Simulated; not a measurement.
A run for the program: R-CCSD(T)/def2-TZVPPD on PH3 (SMILES P) with ghost functions. Files ending in .json are basis or fitting sets from the Basis Set Exchange.

Input:
```yaml
crystal:
  periodic: [false, false, false]
  atoms:
    - {symbol: P, position_ang: [-0.45874162, 0.10216206, 0.23450807]}
    - {symbol: H, position_ang: [0.05374564, -1.06701179, -0.37814105]}
    - {symbol: H, position_ang: [-1.74795091, -0.02484158, -0.33713216]}
    - {symbol: H, position_ang: [0.02511990, 0.97796109, -0.76738349]}
basis:
  gaussian:
    orbitals: def2-TZVPPD.json
    ghost_atoms:
      - {symbol: I, position_ang: [0.08468098, 0.88053868, 4.33769672]}
      - {symbol: H, position_ang: [-0.12517604, 0.58017426, 2.74866410]}
magnetization: {spin_polarized: false}
correlation: {method: ccsd_t, electrons: outside_noble_gas}
scf: {lower_state_search: off}
```

The head of its log:

```
WARN dft: RAYON_NUM_THREADS=2 ignored (pool sized by the plan → 2); use --threads N
Functional definition: HF
these checks for a lower state are left out or cut short: stability, starts, cluster_reference, orbital_swaps, neighbouring_geometries, increment
integrals: 0.53 GiB planned
986 factors; integrals over basis functions are off by at most 9.1e-4 eV
mean field: 0.35 GiB planned
mean field evaluation 1: about -9318.8692 eV, gradient 9.8e0 eV
mean field evaluation 2: about -9318.8697 eV, gradient 9.8e0 eV
mean field evaluation 4: about -9319.4681 eV, gradient 1.1e0 eV
mean field evaluation 8: about -9319.4761 eV, gradient 5.9e-4 eV
mean field -9319.47607636 eV, -342.4844288386 hartree, gradient 1.8e-6 eV, S^2 0.000000; 0 other end points of the search recorded, 0 dependent functions left out
5 core orbitals not correlated
reference -9319.47607636 eV, -342.4844288386 hartree; 4, 4 occupied and 166, 166 virtual orbitals, 986 factors
```

Give the final energy of this run.

-342.6909 hartree (reference determinant -342.4844, T1 diagnostic 0.013).
